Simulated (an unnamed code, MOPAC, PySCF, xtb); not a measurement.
Noncovalent pair: HF (SMILES F) (first 2 atoms) with HF (SMILES F); geometry from B3LYP-D3(BJ)/def2-TZVP, rigid monomers moved along the line of their centres of mass till F1···H4 is 2.07 Å.
(charge 0, multiplicity 1):
| atom | x (Å) | y (Å) | z (Å) |
|---|---|---|---|
| F | -0.0019 | -0.0457 | 0.2412 |
| H | -0.5306 | -0.7020 | -0.1468 |
| F | -0.1528 | -0.3609 | 3.2068 |
| H | -0.0077 | -0.1391 | 2.3135 |

Counterpoise-corrected where a basis set is named; no monomer relaxation. Rows marked so take none.

Frozen-core correlation. Rows in 3-21G, 6-31G* carry no dispersion term and start afresh at each structure (6-31G* with six Cartesian d functions). The state reached by PM7 isn't checked; PM7 holds dispersion and hydrogen-bond terms.

Programs: unnamed code (Gaussian orbitals); MOPAC for PM7 (differences of heats of formation); PySCF for 3-21G rows, 6-31G* rows, the dispersion terms; xtb for the GFN methods. Each number belongs to the level named beside it.

```csv
level,interaction energy (kcal/mol)
GFN-FF,-4.55
PM7,2.00
HF/6-31G*,-4.34
PBE-D3(BJ)/def2-TZVPPD,-4.35
r2SCAN/def2-TZVPPD,-4.37
r2SCAN-D3(BJ)/def2-TZVPPD,-4.43
B3LYP/3-21G (no counterpoise),…
PBE0/def2-TZVPPD,-4.12
CCSD(T)/aug-cc-pVQZ,-4.12
```

Q: Fill in the missing entries.

A: 
- B3LYP/3-21G (no counterpoise), interaction energy (kcal/mol): -10.91

The unnamed code is a program for electronic structure.
